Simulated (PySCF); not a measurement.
# HBS (hydrogen boron sulfide) at CCSD(T)/def2-TZVPPD

What is the energy change on altering one bond length of HBS (hydrogen boron sulfide) at CCSD(T)/def2-TZVPPD? The job is set up through a Python script.

Program for the calculation: PySCF 2.14.0.

1 further run of the same task is left out (set aside as unsound or not needed). Runs told in other sessions of the task aren't counted.

**1. The structure to begin with**

The species is HBS (3 atoms), meant as a singlet with charge 0. SMILES: `B=S`. The shape is that of a GFN2-xTB optimisation.

Bond lengths: B1–S2 1.592 Å, B1–H3 1.144 Å. Angles: S2–B1–H3 179.9°.

**2. A single-point energy at CCSD(T)/def2-TZVPPD**

Contents of calc.py:

```python
from pyscf import gto, cc

molecule = gto.Mole()
molecule.atom = 'B -0.041030 -0.016100 0.142540; S 0.395320 0.146510 -1.379660; H -0.354300 -0.130410 1.237110'
molecule.max_memory = 1860
molecule.basis = 'def2-tzvppd'
molecule.verbose = 4
molecule.build()

mf = molecule.RHF()
mf.conv_tol = 1e-10
mf.kernel()
if not mf.converged:
    mf = mf.newton().run(mf.mo_coeff, mf.mo_occ)

mycc = cc.CCSD(mf, frozen=6)
mycc.kernel()
e_t = mycc.ccsd_t()
etot = mycc.e_tot + e_t
print('E(%s) = %.9f' % ('CCSD(T)', etot))
```

On the command line:

```sh
$ OMP_NUM_THREADS=1 python calc.py
```

Output:

```text
PySCF version 2.14.0

[INPUT] num. atoms = 3
[INPUT] num. electrons = 22
[INPUT] charge = 0
[INPUT] spin (= nelec alpha-beta = 2S) = 0
[INPUT] symmetry False subgroup None
[INPUT] Mole.unit = angstrom
[INPUT] Symbol           X                Y                Z      unit          X                Y                Z       unit  Magmom
[INPUT]  1 B     -0.041030000000  -0.016100000000   0.142540000000 AA   -0.077535462891  -0.030424590605   0.269361561796 Bohr   0.0
[INPUT]  2 S      0.395320000000   0.146510000000  -1.379660000000 AA    0.747046531563   0.276863774510  -2.607179545017 Bohr   0.0
[INPUT]  3 H     -0.354300000000  -0.130410000000   1.237110000000 AA   -0.669529965933  -0.246439183905   2.337799085961 Bohr   0.0

nuclear repulsion = 32.0014586742696
number of shells = 37
number of NR pGTOs = 143
number of NR cGTOs = 105
basis = def2-tzvppd
ecp = {}

******** <class 'pyscf.scf.hf.RHF'> ********
method = RHF
initial guess = minao
damping factor = 0
level_shift factor = 0
DIIS = <class 'pyscf.scf.diis.CDIIS'>
diis_start_cycle = 1
diis_space = 8
diis_damp = 0
SCF conv_tol = 1e-10
SCF conv_tol_grad = None
SCF max_cycles = 50
direct_scf = True
direct_scf_tol = 1e-13
Set gradient conv threshold to 1e-05
Initial guess from minao.
init E= -422.947883279142
  HOMO = -0.363049297342737  LUMO = 0.0282507305238713  gap/eV = 10.64782
cycle= 1 E= -422.778936294144  delta_E= 0.169  |g|= 0.339  |ddm|= 1.24
  HOMO = -0.389093456268336  LUMO = 0.0316701795725022  gap/eV = 11.44956
cycle= 2 E= -422.813696928521  delta_E= -0.0348  |g|= 0.241  |ddm|= 0.442
  HOMO = -0.403698851040896  LUMO = 0.0401328098164591  gap/eV = 12.07727
cycle= 3 E= -422.829711415169  delta_E= -0.016  |g|= 0.0312  |ddm|= 0.194
  HOMO = -0.403710661047942  LUMO = 0.0407227530132275  gap/eV = 12.09365
cycle= 4 E= -422.830233468724  delta_E= -0.000522  |g|= 0.00688  |ddm|= 0.0504
  HOMO = -0.403286156369642  LUMO = 0.0406633674048038  gap/eV = 12.08048
cycle= 5 E= -422.830264116451  delta_E= -3.06e-05  |g|= 0.00178  |ddm|= 0.0115
  HOMO = -0.403285944443091  LUMO = 0.0406563539738123  gap/eV = 12.08029
cycle= 6 E= -422.830266550643  delta_E= -2.43e-06  |g|= 0.00068  |ddm|= 0.0031
  HOMO = -0.403351350348816  LUMO = 0.0406660192211454  gap/eV = 12.08233
cycle= 7 E= -422.830266898016  delta_E= -3.47e-07  |g|= 0.000123  |ddm|= 0.00131
  HOMO = -0.4033405316039  LUMO = 0.0406696068276453  gap/eV = 12.08213
cycle= 8 E= -422.830266907108  delta_E= -9.09e-09  |g|= 2.3e-05  |ddm|= 0.000212
  HOMO = -0.403347061279644  LUMO = 0.0406697869258821  gap/eV = 12.08231
cycle= 9 E= -422.83026690744  delta_E= -3.32e-10  |g|= 5.07e-06  |ddm|= 4.06e-05
  HOMO = -0.403346350971844  LUMO = 0.0406699227344376  gap/eV = 12.08230
cycle= 10 E= -422.830266907457  delta_E= -1.64e-11  |g|= 7.93e-07  |ddm|= 1.15e-05
  HOMO = -0.403346484576202  LUMO = 0.040669926251045  gap/eV = 12.08230
Extra cycle  E= -422.830266907458  delta_E= -1.02e-12  |g|= 3.03e-07  |ddm|= 1.42e-06
converged SCF energy = -422.830266907458

******** <class 'pyscf.cc.ccsd.CCSD'> ********
CC2 = 0
CCSD nocc = 5, nmo = 99
frozen orbitals 6
max_cycle = 50
direct = 0
conv_tol = 1e-07
conv_tol_normt = 1e-05
diis_space = 6
diis_start_cycle = 0
diis_start_energy_diff = 1e+09
Init t2, MP2 energy = -423.093276726543  E_corr(MP2) -0.263009819085168
Init E_corr(CCSD) = -0.263009819085216
cycle = 1  E_corr(CCSD) = -0.273441617884542  dE = -0.0104317988  norm(t1,t2) = 0.0548396
cycle = 2  E_corr(CCSD) = -0.28189288445519  dE = -0.00845126657  norm(t1,t2) = 0.0181596
cycle = 3  E_corr(CCSD) = -0.282342057678363  dE = -0.000449173223  norm(t1,t2) = 0.0110016
cycle = 4  E_corr(CCSD) = -0.283980249836966  dE = -0.00163819216  norm(t1,t2) = 0.00480666
cycle = 5  E_corr(CCSD) = -0.283898183625924  dE = 8.2066211e-05  norm(t1,t2) = 0.00114203
cycle = 6  E_corr(CCSD) = -0.283828144106169  dE = 7.00395198e-05  norm(t1,t2) = 0.000247023
cycle = 7  E_corr(CCSD) = -0.2838390474607  dE = -1.09033545e-05  norm(t1,t2) = 7.56071e-05
cycle = 8  E_corr(CCSD) = -0.283840105340631  dE = -1.05787993e-06  norm(t1,t2) = 1.78655e-05
cycle = 9  E_corr(CCSD) = -0.28383940209015  dE = 7.03250481e-07  norm(t1,t2) = 5.95664e-06
cycle = 10  E_corr(CCSD) = -0.283839454269416  dE = -5.21792662e-08  norm(t1,t2) = 2.27241e-06
CCSD converged
E(CCSD) = -423.114106361727  E_corr = -0.2838394542694161
CCSD(T) correction = -0.0160508194878833
E(CCSD(T)) = -423.130157181
```

It took 21 s on 1 thread of Arm Neoverse V1, shared host; peak memory 0.66 GiB.

**3. The distorted shape at the same level**

Contents of calc.py:

```python
from pyscf import gto, cc

mol = gto.M(
    atom='''
B    0.005967   0.001049  -0.021667
S    0.442317   0.163659  -1.543867
H   -0.354300  -0.130410   1.237110
''',
    max_memory=1860,
    basis='def2-tzvppd',
    verbose=4,
)

myscf = mol.RHF()
myscf.conv_tol = 1e-10
myscf.kernel()
if not myscf.converged:
    myscf = myscf.newton().run(myscf.mo_coeff, myscf.mo_occ)

mycc = cc.CCSD(myscf, frozen=6)
mycc.kernel()
e_t = mycc.ccsd_t()
energy = mycc.e_tot + e_t
print('E = %.10f Eh' % energy)
```

On the command line:

```sh
$ OMP_NUM_THREADS=1 python calc.py
```

Output:

```text
PySCF version 2.14.0

[INPUT] num. atoms = 3
[INPUT] num. electrons = 22
[INPUT] charge = 0
[INPUT] spin (= nelec alpha-beta = 2S) = 0
[INPUT] symmetry False subgroup None
[INPUT] Mole.unit = angstrom
[INPUT] Symbol           X                Y                Z      unit          X                Y                Z       unit  Magmom
[INPUT]  1 B      0.005967000000   0.001049000000  -0.021667000000 AA    0.011275995785   0.001982322705  -0.040944695941 Bohr   0.0
[INPUT]  2 S      0.442317000000   0.163659000000  -1.543867000000 AA    0.835857990239   0.309270687820  -2.917485802754 Bohr   0.0
[INPUT]  3 H     -0.354300000000  -0.130410000000   1.237110000000 AA   -0.669529965933  -0.246439183905   2.337799085961 Bohr   0.0

nuclear repulsion = 31.5171276302639
number of shells = 37
number of NR pGTOs = 143
number of NR cGTOs = 105
basis = def2-tzvppd
ecp = {}

******** <class 'pyscf.scf.hf.RHF'> ********
method = RHF
initial guess = minao
damping factor = 0
level_shift factor = 0
DIIS = <class 'pyscf.scf.diis.CDIIS'>
diis_start_cycle = 1
diis_space = 8
diis_damp = 0
SCF conv_tol = 1e-10
SCF conv_tol_grad = None
SCF max_cycles = 50
direct_scf = True
direct_scf_tol = 1e-13
Set gradient conv threshold to 1e-05
Initial guess from minao.
init E= -422.870763259315
  HOMO = -0.362266666249119  LUMO = 0.0334560058477255  gap/eV = 10.76816
cycle= 1 E= -422.766988821949  delta_E= 0.104  |g|= 0.342  |ddm|= 1.23
  HOMO = -0.390891544375321  LUMO = 0.0336251849036801  gap/eV = 11.55169
cycle= 2 E= -422.803341315245  delta_E= -0.0364  |g|= 0.248  |ddm|= 0.451
  HOMO = -0.405170895256596  LUMO = 0.0420986765583713  gap/eV = 12.17082
cycle= 3 E= -422.820392065564  delta_E= -0.0171  |g|= 0.0326  |ddm|= 0.196
  HOMO = -0.405759399396017  LUMO = 0.0426790136799582  gap/eV = 12.20263
cycle= 4 E= -422.82103779716  delta_E= -0.000646  |g|= 0.00757  |ddm|= 0.0538
  HOMO = -0.405303980357637  LUMO = 0.0426408849406847  gap/eV = 12.18920
cycle= 5 E= -422.82107887733  delta_E= -4.11e-05  |g|= 0.00201  |ddm|= 0.0132
  HOMO = -0.405279500378416  LUMO = 0.0426344121601439  gap/eV = 12.18836
cycle= 6 E= -422.821082070245  delta_E= -3.19e-06  |g|= 0.000773  |ddm|= 0.00348
  HOMO = -0.405358869313011  LUMO = 0.0426415262355455  gap/eV = 12.19071
cycle= 7 E= -422.821082511213  delta_E= -4.41e-07  |g|= 0.000135  |ddm|= 0.0015
  HOMO = -0.405343632900528  LUMO = 0.0426444766908141  gap/eV = 12.19038
cycle= 8 E= -422.821082521889  delta_E= -1.07e-08  |g|= 2.58e-05  |ddm|= 0.000225
  HOMO = -0.405350976361811  LUMO = 0.0426445844602732  gap/eV = 12.19058
cycle= 9 E= -422.821082522304  delta_E= -4.16e-10  |g|= 5.96e-06  |ddm|= 4.16e-05
  HOMO = -0.405350251975126  LUMO = 0.0426447223008921  gap/eV = 12.19056
cycle= 10 E= -422.821082522329  delta_E= -2.44e-11  |g|= 9.9e-07  |ddm|= 1.33e-05
  HOMO = -0.405350412780342  LUMO = 0.0426447296404255  gap/eV = 12.19057
Extra cycle  E= -422.821082522328  delta_E= 3.98e-13  |g|= 3.76e-07  |ddm|= 1.64e-06
converged SCF energy = -422.821082522328

******** <class 'pyscf.cc.ccsd.CCSD'> ********
CC2 = 0
CCSD nocc = 5, nmo = 99
frozen orbitals 6
max_cycle = 50
direct = 0
conv_tol = 1e-07
conv_tol_normt = 1e-05
diis_space = 6
diis_start_cycle = 0
diis_start_energy_diff = 1e+09
Init t2, MP2 energy = -423.085094934925  E_corr(MP2) -0.264012412596585
Init E_corr(CCSD) = -0.264012412596661
cycle = 1  E_corr(CCSD) = -0.274290741775514  dE = -0.0102783292  norm(t1,t2) = 0.056017
cycle = 2  E_corr(CCSD) = -0.283070696233529  dE = -0.00877995446  norm(t1,t2) = 0.0188722
cycle = 3  E_corr(CCSD) = -0.283573649895695  dE = -0.000502953662  norm(t1,t2) = 0.01122
cycle = 4  E_corr(CCSD) = -0.285320356202089  dE = -0.00174670631  norm(t1,t2) = 0.00486471
cycle = 5  E_corr(CCSD) = -0.285251237059479  dE = 6.91191426e-05  norm(t1,t2) = 0.00115742
cycle = 6  E_corr(CCSD) = -0.285179159457278  dE = 7.20776022e-05  norm(t1,t2) = 0.000269928
cycle = 7  E_corr(CCSD) = -0.285189299978363  dE = -1.01405211e-05  norm(t1,t2) = 8.1673e-05
cycle = 8  E_corr(CCSD) = -0.285191037689604  dE = -1.73771124e-06  norm(t1,t2) = 2.2965e-05
cycle = 9  E_corr(CCSD) = -0.285190122279349  dE = 9.15410255e-07  norm(t1,t2) = 7.42846e-06
cycle = 10  E_corr(CCSD) = -0.285190215522129  dE = -9.32427799e-08  norm(t1,t2) = 3.01284e-06
CCSD converged
E(CCSD) = -423.1062727378505  E_corr = -0.2851902155221291
CCSD(T) correction = -0.0163319196055884
E = -423.1226046575 Eh
```

Wall time 21 s (1 thread of Arm Neoverse V1, shared host); peak memory 0.66 GiB.

**4. What came out**

At CCSD(T)/def2-TZVPPD, 6 core orbitals frozen:

| quantity | value |
| --- | --- |
| first shape: total energy | -423.13016 Eh |
| first shape: dipole moment (Hartree–Fock density) | 1.98 D |
| first shape: HOMO energy (Hartree–Fock orbitals) | -10.98 eV |
| first shape: LUMO energy (Hartree–Fock orbitals) | 1.11 eV |
| first shape: HOMO–LUMO gap (Hartree–Fock orbitals) | 12.08 eV |
| first shape: correlation energy (6 core orbitals frozen) | -299.9 mEh |
| first shape: (T) correction | -16.05 mEh |
| first shape: T1 diagnostic | 0.019 |
| distorted shape: total energy | -423.12260 Eh |
| distorted shape: dipole moment (Hartree–Fock density) | 1.90 D |
| distorted shape: HOMO energy (Hartree–Fock orbitals) | -11.03 eV |
| distorted shape: LUMO energy (Hartree–Fock orbitals) | 1.16 eV |
| distorted shape: HOMO–LUMO gap (Hartree–Fock orbitals) | 12.19 eV |
| distorted shape: correlation energy (6 core orbitals frozen) | -301.5 mEh |
| distorted shape: (T) correction | -16.33 mEh |
| distorted shape: T1 diagnostic | 0.019 |
| energy change with the B1–H3 bond stretched from 1.144 to 1.316 Å | 0.206 eV |

With the B1–H3 bond stretched from 1.144 to 1.316 Å the energy rises by 0.21 eV (19.8 kJ/mol). The first shape isn't relaxed at this level, so the change isn't measured from a minimum. The triples (first shape) make up 5.4 % of the correlation energy. The triples (distorted shape) make up 5.4 % of the correlation energy.
